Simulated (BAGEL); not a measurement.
# BNH3F (SMILES NBF): HF/STO-3G (density fitting with qzvpp-jkfit)

What is the vertical ionisation energy of BNH3F at HF/STO-3G (density fitting with qzvpp-jkfit)? 

Program for the calculation: BAGEL 1.2.2.

## (1) The system as given

The species is BNH3F (6 atoms), meant as a singlet with charge 0. As SMILES, `NBF`. The coordinates come from a PBE0-D4/def2-TZVP relaxation.

Bond lengths: N1–B2 1.389 Å, B2–F3 1.337 Å, N1–H4 1.004 Å, N1–H5 1.006 Å, B2–H6 1.196 Å. Angles: N1–B2–F3 119.2°, N1–B2–H6 121.8°, F3–B2–H6 119.0°, B2–N1–H4 122.4°, B2–N1–H5 122.9°, H4–N1–H5 114.6°.

## (2) A single-point energy at HF/STO-3G (density fitting with qzvpp-jkfit)

The input, hf.json:

```json
{ "bagel": [

{
  "title": "molecule",
  "basis": "sto-3g",
  "df_basis": "qzvpp-jkfit",
  "angstrom": true,
  "geometry": [
    { "atom": "N", "xyz": [      -0.426400,       0.101100,      -0.582100 ] },
    { "atom": "B", "xyz": [       0.415700,      -0.151700,       0.493800 ] },
    { "atom": "F", "xyz": [       0.446700,       0.710400,       1.515900 ] },
    { "atom": "H", "xyz": [      -0.487800,      -0.513300,      -1.373400 ] },
    { "atom": "H", "xyz": [      -1.022000,       0.910700,      -0.632200 ] },
    { "atom": "H", "xyz": [       1.115700,      -1.121200,       0.531800 ] }
  ]
},

{ "title": "hf" },

{ "title": "print", "file": "orbitals.molden", "orbitals": true }

]}
```

Command:

```bash
$ BAGEL_NUM_THREADS=1 BAGEL hf.json > hf.out
```

Output:

```text
* using 1 threads per process

  ===============================================================
  ===============================================================

  *** Geometry ***

  { "atom" : "N", "xyz" : [     -0.805779,      0.191051,     -1.100010 ] },
  { "atom" : "B", "xyz" : [      0.785559,     -0.286671,      0.933147 ] },
  { "atom" : "F", "xyz" : [      0.844141,      1.342461,      2.864636 ] },
  { "atom" : "H", "xyz" : [     -0.921808,     -0.969996,     -2.595350 ] },
  { "atom" : "H", "xyz" : [     -1.931300,      1.720974,     -1.194685 ] },
  { "atom" : "H", "xyz" : [      2.108367,     -2.118761,      1.004956 ] },

  Number of auxiliary basis functions:      283

  Since a DF basis is specified, we compute 2- and 3-index integrals:
    o Being stored without compression. Storage requirement is 0.001 GB

  Number of basis functions:       18
  Number of electrons      :       24

    * METHOD: MOLECULE                             0.05

  *** RHF ***

  === Nuclear Repulsion ===
    65.1806223695

      * DIIS with orbital gradients will be used.

  === RHF iteration (sto-3g) ===
      0       -177.93176516          0.02192951           0.00
      1       -177.98254119          0.00491994           0.00
      2       -177.98516787          0.00114667           0.00
      3       -177.98537434          0.00016294           0.00
      4       -177.98537827          0.00005903           0.00
      5       -177.98537893          0.00001307           0.00
      6       -177.98537896          0.00000270           0.00
      7       -177.98537896          0.00000052           0.00
      8       -177.98537896          0.00000016           0.00
      9       -177.98537896          0.00000005           0.00
     10       -177.98537896          0.00000001           0.00
     11       -177.98537896          0.00000000           0.00
    * SCF iteration converged.

    * Permanent dipole moment:
           (    0.368892,     0.007097,     0.603936) a.u.

    * METHOD: HF                                   0.07

    * METHOD: PRINT                                0.00

  ===============================================================
```

Run time: 0.28 s. Hardware: 1 thread of Arm Neoverse V1, shared host.

## (3) The doublet cation, same level

The input, calc.json:

```json
{ "bagel" : [

{
  "title" : "molecule",
  "basis" : "sto-3g",
  "df_basis" : "qzvpp-jkfit",
  "angstrom" : "true",
  "geometry" : [
    { "atom" : "N", "xyz" : [   -0.426400,    0.101100,   -0.582100 ] },
    { "atom" : "B", "xyz" : [    0.415700,   -0.151700,    0.493800 ] },
    { "atom" : "F", "xyz" : [    0.446700,    0.710400,    1.515900 ] },
    { "atom" : "H", "xyz" : [   -0.487800,   -0.513300,   -1.373400 ] },
    { "atom" : "H", "xyz" : [   -1.022000,    0.910700,   -0.632200 ] },
    { "atom" : "H", "xyz" : [    1.115700,   -1.121200,    0.531800 ] }
  ]
},
{ "title" : "uhf", "charge" : 1, "nopen" : 1 },
{ "title" : "print", "file" : "orbitals.molden", "orbitals" : "true" }

]}
```

Command:

```bash
$ BAGEL_NUM_THREADS=1 BAGEL calc.json > calc.out
```

Output:

```text
* using 1 threads per process

  ===============================================================
  ===============================================================

  *** Geometry ***

  { "atom" : "N", "xyz" : [     -0.805779,      0.191051,     -1.100010 ] },
  { "atom" : "B", "xyz" : [      0.785559,     -0.286671,      0.933147 ] },
  { "atom" : "F", "xyz" : [      0.844141,      1.342461,      2.864636 ] },
  { "atom" : "H", "xyz" : [     -0.921808,     -0.969996,     -2.595350 ] },
  { "atom" : "H", "xyz" : [     -1.931300,      1.720974,     -1.194685 ] },
  { "atom" : "H", "xyz" : [      2.108367,     -2.118761,      1.004956 ] },

  Number of auxiliary basis functions:      283

  Since a DF basis is specified, we compute 2- and 3-index integrals:
    o Being stored without compression. Storage requirement is 0.001 GB

  Number of basis functions:       18
  Number of electrons      :       24

    * METHOD: MOLECULE                             0.05

  *** Open-shell HF ***

  === Nuclear Repulsion ===
    65.1806223695

      * DIIS with orbital gradients will be used.

  === UHF iteration (sto-3g) ===
      0       -177.58118859          0.06208214           0.00
      1       -177.68136893          0.02558228           0.00
      2       -177.69629589          0.00963950           0.00
      3       -177.69871308          0.00117816           0.00
      4       -177.69906927          0.00015992           0.00
      5       -177.69912400          0.00010902           0.00
      6       -177.69914235          0.00010901           0.00
      7       -177.69915267          0.00009879           0.00
      8       -177.69917582          0.00002233           0.00
      9       -177.69917643          0.00000533           0.00
     10       -177.69917649          0.00000290           0.00
     11       -177.69917651          0.00000072           0.00
     12       -177.69917652          0.00000034           0.00
     13       -177.69917653          0.00000014           0.00
     14       -177.69917653          0.00000010           0.00
     15       -177.69917653          0.00000001           0.00
     16       -177.69917653          0.00000000           0.00
    * SCF iteration converged.

    * S^2 (UHF) is 0.7711

    * Permanent dipole moment:
           (    0.970153,     0.265553,     1.867059) a.u.

    * METHOD: UHF                                  0.11

    * METHOD: PRINT                                0.00

  ===============================================================
```

Wall time 0.32 s (1 thread of Arm Neoverse V1, shared host).

## (4) Summary of results

At HF/STO-3G (density fitting with qzvpp-jkfit):

| quantity | value |
| --- | --- |
| singlet BNH3F: total energy | -177.98538 Eh |
| singlet BNH3F: dipole moment | 1.80 D |
| singlet BNH3F: HOMO energy | -9.72 eV |
| singlet BNH3F: LUMO energy | 9.78 eV |
| singlet BNH3F: HOMO–LUMO gap | 19.51 eV |
| doublet cation: total energy | -177.69918 Eh |
| doublet cation: ⟨S²⟩ | 0.771 |
| vertical ionisation energy (to the doublet cation) | 7.788 eV |

Removing an electron at fixed nuclei costs 7.79 eV (751 kJ/mol). −ε(HOMO) before ionisation, 9.72 eV, is 1.94 eV above this ionisation energy. In a minimal basis such a difference can be off by several eV, whatever the method.
